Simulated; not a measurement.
The first iterations of a band of BH3N (5 atoms, charge 0, multiplicity 2).

Theory: UKS PBE-D4/def2-SVP.

```yaml
movable_images: 5
climbing_image: yes
spring: 5.0 eV/Å²
optimiser: quadratic models (default)
start_path: through a guess of the saddle point
force_threshold: 0.05 eV/Å
iteration_limit: 60
end_points: relaxed
```

First end point:

```xyz
5
Properties=species:S:1:pos:R:3
B 0.705 -0.361 0.519
N -0.172 0.402 -0.233
H 0.580 -1.547 0.755
H -1.025 0.033 -0.670
H -0.038 1.399 -0.413
```

Last end point:

```xyz
5
Properties=species:S:1:pos:R:3
B 0.449 0.037 1.503
N -0.045 0.024 -0.104
H 0.405 -0.847 -0.446
H -1.065 -0.083 -0.284
H 0.306 0.794 -0.711
```

| iteration | highest image above the first end (eV) | largest band force component (eV/Å) |
| --- | --- | --- |
| 1 | 4.323 | 4.377 |
| 2 | 4.106 | 2.934 |
| 3 | 3.909 | 0.932 |

Does the band converge within its limit, and where does its top end?

The forces met the threshold. It ended after 11 iterations with the highest image 4.003 eV above the first end. Neighbouring images differ by up to 1.4 eV, so the band resolves the path poorly. A vibrational analysis at the climbing image gives one clearly imaginary mode, 1470i cm⁻¹: a first-order saddle point.

The run took 29 s on 1 thread of Intel(R) Xeon(R) 6975P-C (Granite Rapids), with other jobs on the host, peak memory 0.11 GiB.
